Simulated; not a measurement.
The input, for the program:

```yaml
crystal:
  periodic: [false, false, false]
  atoms:
    - {symbol: P, position_ang: [0.000000, 0.047956, 1.653405]}
    - {symbol: Na, position_ang: [0.000000, -0.015578, -2.453040]}
    - {symbol: H, position_ang: [0.000000, 0.391096, 3.205039]}
    - {symbol: H, position_ang: [0.000000, -1.509454, 1.936781]}
basis:
  gaussian: {orbitals: STO-3G}
magnetization: {spin_polarized: false, initial_magnetization: 2}
correlation: {method: fic_mrcisd_q_relaxed, electrons: valence, active_space: {window: {electrons: 6, orbitals: 4}}}
```

```sh
$ dft run in.yaml --threads 1 --pin off --events-out ev --progress --plain --max-ram 2393MiB
```

The program prints:

```
199 factors; integrals over basis functions are off by at most 4.6e-5 eV
mean field evaluation 1: about -13541.7929 eV, gradient 2.9e0 eV
mean field evaluation 2: about -13541.8032 eV, gradient 2.8e0 eV
mean field evaluation 4: about -13542.0038 eV, gradient 4.5e-1 eV
mean field evaluation 8: about -13542.0105 eV, gradient 2.7e-3 eV
mean field -13542.01048425 eV, -497.6597061917 hartree, gradient 7.4e-6 eV, S^2 2.000000; 0 other end points of the search recorded, 0 dependent functions left out
reference -13542.01048425 eV, -497.6597061917 hartree; 15, 13 occupied and 5, 7 virtual orbitals, 199 factors
state -13542.01048425 eV, -497.6597061917 hartree
contracted CI cycle   1: correlation 0.00000000 eV, 0.0000000000 hartree, residual 1.32e1 eV
contracted CI cycle   2: correlation -2.35171223 eV, -0.0864238306 hartree, residual 3.86e0 eV
contracted CI cycle   3: correlation -2.60498749 eV, -0.0957315245 hartree, residual 9.64e-1 eV
contracted CI cycle   4: correlation -2.62932583 eV, -0.0966259422 hartree, residual 1.76e-1 eV
contracted CI cycle   5: correlation -2.63020588 eV, -0.0966582834 hartree, residual 5.30e-2 eV
contracted CI cycle   6: correlation -2.63025646 eV, -0.0966601421 hartree, residual 2.09e-2 eV
contracted CI cycle   7: correlation -2.63026305 eV, -0.0966603842 hartree, residual 4.74e-3 eV
contracted CI cycle   8: correlation -2.63026343 eV, -0.0966603981 hartree, residual 1.43e-3 eV
state -13542.01048425 eV, -497.6597061917 hartree; corrected -13544.81206020 eV, -497.7626622092 hartree
WARN: 2 active orbitals are nearly empty or full. The corrections depend on them more than the energy does, and are more stable in an active space without them
Total energy: -13544.81206020 eV, -497.7626622092 hartree
```

Ran on 1 thread of AMD EPYC 9B45, shared host: 0.3 s wall, 0.16 GiB peak host memory.
